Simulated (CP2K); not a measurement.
**C5H6 (SMILES C1=CCC=C1): MP2/6-31G(d) (spherical functions)**

Aim: the energy change on altering one bond length of C5H6 at MP2/6-31G* (spherical functions), from 2 runs. 

The calculation is run with CP2K 2026.2.

### 1 Starting point

C5H6: 11 atoms, total charge 0, spin state singlet. SMILES: `C1=CCC=C1`. The coordinates come from a PBE0-D4/def2-TZVP relaxation.

Bond lengths: C1–C2 1.342 Å, C2–C3 1.493 Å, C3–C4 1.493 Å, C1–C5 1.460 Å, C4–C5 1.342 Å, C1–H6 1.082 Å, C2–H7 1.081 Å, C3–H8 1.098 Å, C3–H9 1.098 Å, C4–H10 1.081 Å, C5–H11 1.082 Å. Some angles: C1–C2–C3 109.1°, C2–C1–C5 109.2°, C2–C3–C4 103.4°, C3–C4–C5 109.1°, C1–C5–C4 109.2°, C1–C2–H7 126.8°, C3–C2–H7 124.1°, C2–C1–H6 126.1°, C5–C1–H6 124.7°, C2–C3–H8 112.0°.

### 2 The energy at MP2/6-31G(d) (spherical functions)

The input, molecule.inp:

```
&GLOBAL
  PROJECT_NAME molecule
  RUN_TYPE ENERGY
  PRINT_LEVEL MEDIUM
&END GLOBAL

&FORCE_EVAL
  METHOD QUICKSTEP
  &DFT
    BASIS_SET_FILE_NAME ./6_31gs.basis
    POTENTIAL_FILE_NAME POTENTIAL
    &QS
      METHOD GAPW
      EPS_DEFAULT 1.0E-10
    &END QS
    &MGRID
      CUTOFF 280
      REL_CUTOFF 50
      NGRIDS 4
    &END MGRID
    &POISSON
      PERIODIC NONE
      POISSON_SOLVER MULTIPOLE
    &END POISSON
    &SCF
      SCF_GUESS ATOMIC
      EPS_SCF 1.0E-07
      MAX_SCF 100
      ADDED_MOS 3
      &DIAGONALIZATION
        ALGORITHM STANDARD
      &END DIAGONALIZATION
      &MIXING
        METHOD DIRECT_P_MIXING
        ALPHA 0.4
      &END MIXING
    &END SCF
    &XC
      &XC_FUNCTIONAL NONE
      &END XC_FUNCTIONAL
      &HF
        FRACTION 1
        &SCREENING
          EPS_SCHWARZ 1.0E-10
        &END SCREENING
        &MEMORY
          MAX_MEMORY 1050
        &END MEMORY
      &END HF
      &WF_CORRELATION
        &MP2
          METHOD DIRECT_CANONICAL
        &END MP2
        MEMORY 900
      &END WF_CORRELATION
    &END XC
    ! extra output
    &PRINT
      &MOMENTS
        PERIODIC F
        REFERENCE COM
        MAX_MOMENT 1
      &END MOMENTS
      &MO ON
        ENERGIES T
        OCCUPATION_NUMBERS T
        NDIGITS 6
        &EACH
          QS_SCF 0
        &END EACH
        ADD_LAST NUMERIC
      &END MO
      &LOWDIN ON
      &END LOWDIN
      &HIRSHFELD OFF
      &END HIRSHFELD
    &END PRINT
  &END DFT
  ! atoms, cell and kinds
  &SUBSYS
    &CELL
      ABC 11.1 9.3 11.2
      PERIODIC NONE
    &END CELL
    &COORD
      UNIT bohr
      C     -2.2504748     0.8231647    -0.4784787
      C     -1.3757206     0.0291018     1.7657601
      C      1.3152494    -0.7649611     1.4773879
      C      1.8441837    -0.3061356    -1.2547781
      C     -0.2445306     0.6149169    -2.3598900
      H     -4.1375553     1.5131037    -0.8615261
      H     -2.4099677    -0.0445975     3.5264179
      H      1.5977634    -2.7531420     1.9993302
      H      2.5815549     0.3271116     2.7060878
      H      3.6426361    -0.6750102    -2.1516422
      H     -0.4395503     1.1291114    -4.3301184
    &END COORD
    &TOPOLOGY
      &CENTER_COORDINATES
      &END CENTER_COORDINATES
    &END TOPOLOGY
    &KIND C
      BASIS_SET 6-31Gs
      POTENTIAL ALL
      LEBEDEV_GRID 194
      RADIAL_GRID 100
    &END KIND
    &KIND H
      BASIS_SET 6-31Gs
      POTENTIAL ALL
      LEBEDEV_GRID 194
      RADIAL_GRID 100
    &END KIND
  &END SUBSYS
&END FORCE_EVAL
```

On the command line:

```
$ OMP_NUM_THREADS=1 cp2k.psmp -i molecule.inp > molecule.out 2>&1
```

Output:

```text
CP2K| version string:                                       CP2K version 2026.2
[...]
 GLOBAL| Method name                                                        CP2K
[...]
 GLOBAL| Run type                                                         ENERGY
[...]
 DFT| Spin restricted Kohn-Sham (RKS) calculation                            RKS
 DFT| Multiplicity                                                             1
[...]
 DFT| Charge                                                                   0
[...]
 QS| Method:                                                                GAPW
[...]
 QS| Density cutoff [a.u.]:                                                140.0
[...]
 QS| Relative density cutoff [a.u.]:                                        25.0
[...]
                             - Atoms:                                         11
[...]
                             - Spherical basis functions:                     82
[...]
 Number of electrons:                                                         36
[...]
     1 P_Mix/Diag. 0.40E+00    2.3     0.46558415      -195.0264435912 -1.95E+02
[...]
    17 DIIS/Diag.  0.71E-07    0.4     0.00000003      -192.7884446901 -5.97E-13
  *** SCF run converged in    17 steps ***
[...]
  Overlap energy of the core charge distribution:               0.00001408396280
  Self energy of the core charge distribution:               -154.02657684847242
  Core Hamiltonian energy:                                    -33.76469166670125
  Hartree energy:                                              62.99865982940987
  Exchange-correlation energy:                                  0.00000000000000
  Hartree-Fock Exchange energy:                               -28.08986536804620
[...]
                     Mulliken Population Analysis
 #  Atom  Element  Kind  Atomic population                           Net charge
       1     C        1          6.191409                             -0.191409
       2     C        1          6.199489                             -0.199489
       3     C        1          6.379985                             -0.379985
       4     C        1          6.199396                             -0.199396
       5     C        1          6.191422                             -0.191422
       6     H        2          0.804064                              0.195936
       7     H        2          0.805910                              0.194090
       8     H        2          0.808478                              0.191522
       9     H        2          0.809918                              0.190082
      10     H        2          0.805760                              0.194240
      11     H        2          0.804168                              0.195832
 # Total charge                             36.000000                  0.000000
[...]
  Dipole moment [Debye]
    X=  0.2098831E+00 Y= -0.1264034E+00 Z=  0.2360450E+00  Total=      0.3402146
[...]
 ENERGY| Total FORCE_EVAL ( QS ) energy [hartree]           -193.429032447813796
[...]
```

Run time: 14 s. Hardware: 1 thread of Intel Xeon Platinum 8488C (Sapphire Rapids), shared host; peak memory 0.66 GiB.

### 3 The distorted shape

The input, job.inp:

```
&global
 project job
 run_type ENERGY
 print_level MEDIUM
&end global

&force_eval
 method Quickstep
 &dft
  basis_set_file_name ./6_31gs.basis
  potential_file_name POTENTIAL
  # Quickstep
  &qs
   method GAPW
   eps_default 1.0E-10
  &end qs
  &mgrid
   cutoff 280
   rel_cutoff 50
   ngrids 4
  &end mgrid
  # cluster boundary conditions
  &poisson
   periodic NONE
   poisson_solver MULTIPOLE
  &end poisson
  # self-consistent field
  &scf
   scf_guess ATOMIC
   eps_scf 1.0E-07
   max_scf 100
   added_mos 10
   &diagonalization
    algorithm STANDARD
   &end diagonalization
   &mixing
    method DIRECT_P_MIXING
    alpha 0.4
   &end mixing
  &end scf
  &xc
   &xc_functional NONE
   &end xc_functional
   &hf
    fraction 1
    &screening
     eps_schwarz 1.0E-10
    &end screening
    &memory
     max_memory 1050
    &end memory
   &end hf
   # correlation from orbitals
   &wf_correlation
    &mp2
     method DIRECT_CANONICAL
    &end mp2
    memory 900
   &end wf_correlation
  &end xc
  # extra output
  &print
   &moments
    periodic F
    reference COM
    max_moment 1
   &end moments
   &mo ON
    energies T
    occupation_numbers T
    ndigits 6
    &each
     qs_scf 0
    &end each
    add_last NUMERIC
   &end mo
   &lowdin ON
   &end lowdin
   &hirshfeld OFF
   &end hirshfeld
   &mo_molden ON
    ndigits 8
   &end mo_molden
  &end print
 &end dft
 &subsys
  # vacuum box
  &cell
   abc 11.1 9.3 11.3
   periodic NONE
  &end cell
  &coord
   UNIT bohr
   C     -2.2212257     0.7460450    -0.1829822
   C     -1.3464714    -0.0480179     2.0612566
   C      1.3444986    -0.8420809     1.7728844
   C      1.8734329    -0.3832554    -0.9592817
   C     -0.2152814     0.5377972    -2.0643935
   H     -4.1083062     1.4359840    -0.5660297
   H     -2.3807185    -0.1217173     3.8219144
   H      1.6270126    -2.8302617     2.2948267
   H      2.6108040     0.2499919     3.0015843
   H      3.6718853    -0.7521299    -1.8561457
   H     -0.4395503     1.1291114    -4.3301184
  &end coord
  &topology
   &center_coordinates
   &end center_coordinates
  &end topology
  &kind C
   basis_set 6-31Gs
   potential ALL
   lebedev_grid 194
   radial_grid 100
  &end kind
  &kind H
   basis_set 6-31Gs
   potential ALL
   lebedev_grid 194
   radial_grid 100
  &end kind
 &end subsys
&end force_eval
```

On the command line:

```
$ OMP_NUM_THREADS=1 cp2k.psmp job.inp > job.out
```

Output:

```text
CP2K| version string:                                       CP2K version 2026.2
[...]
 GLOBAL| Method name                                                        CP2K
[...]
 GLOBAL| Run type                                                         ENERGY
[...]
 DFT| Spin restricted Kohn-Sham (RKS) calculation                            RKS
 DFT| Multiplicity                                                             1
[...]
 DFT| Charge                                                                   0
[...]
 QS| Method:                                                                GAPW
[...]
 QS| Density cutoff [a.u.]:                                                140.0
[...]
 QS| Relative density cutoff [a.u.]:                                        25.0
[...]
                             - Atoms:                                         11
[...]
                             - Spherical basis functions:                     82
[...]
 Number of electrons:                                                         36
[...]
     1 P_Mix/Diag. 0.40E+00    2.3     0.46836978      -194.9165808008 -1.95E+02
[...]
    19 DIIS/Diag.  0.86E-07    0.4     0.00000001      -192.7729697781  1.14E-13
  *** SCF run converged in    19 steps ***
[...]
  Overlap energy of the core charge distribution:               0.00001303040593
  Self energy of the core charge distribution:               -154.02657684847242
  Core Hamiltonian energy:                                    -33.91709652217135
  Hartree energy:                                              63.12580145516071
  Exchange-correlation energy:                                  0.00000000000000
  Hartree-Fock Exchange energy:                               -28.02946981818526
[...]
                     Mulliken Population Analysis
 #  Atom  Element  Kind  Atomic population                           Net charge
       1     C        1          6.189557                             -0.189557
       2     C        1          6.199655                             -0.199655
       3     C        1          6.380143                             -0.380143
       4     C        1          6.199991                             -0.199991
       5     C        1          6.180769                             -0.180769
       6     H        2          0.802888                              0.197112
       7     H        2          0.804323                              0.195677
       8     H        2          0.807118                              0.192882
       9     H        2          0.808568                              0.191432
      10     H        2          0.804645                              0.195355
      11     H        2          0.822343                              0.177657
 # Total charge                             36.000000                 -0.000000
[...]
  Dipole moment [Debye]
    X=  0.2190952E+00 Y= -0.1596003E+00 Z=  0.3665052E+00  Total=      0.4558519
[...]
 ENERGY| Total FORCE_EVAL ( QS ) energy [hartree]           -193.416416557235806
[...]
```

It took 15 s on 1 thread of Intel Xeon Platinum 8488C (Sapphire Rapids), shared host; peak memory 0.66 GiB.

### 4 Outcome

At MP2/6-31G* (spherical functions):

```
                                                                quantity          value
                                               first shape: total energy  -193.42903 Eh
    first shape: dipole moment (of the density that the program reports)         0.34 D
                        first shape: HOMO energy (Hartree–Fock orbitals)       -8.20 eV
                        first shape: LUMO energy (Hartree–Fock orbitals)        3.80 eV
                      first shape: HOMO–LUMO gap (Hartree–Fock orbitals)       12.00 eV
                                         first shape: correlation energy     -640.6 mEh
                                           distorted shape: total energy  -193.41642 Eh
distorted shape: dipole moment (of the density that the program reports)         0.46 D
                    distorted shape: HOMO energy (Hartree–Fock orbitals)       -8.24 eV
                    distorted shape: LUMO energy (Hartree–Fock orbitals)        3.77 eV
                  distorted shape: HOMO–LUMO gap (Hartree–Fock orbitals)       12.01 eV
                                     distorted shape: correlation energy     -643.4 mEh
      energy change with the C5–H11 bond stretched from 1.082 to 1.245 Å       0.343 eV
```

What this shows: With the C5–H11 bond stretched from 1.082 to 1.245 Å the energy rises by 0.34 eV (7.9 kcal/mol). The first shape isn't relaxed at this level, so the change isn't measured from a minimum.
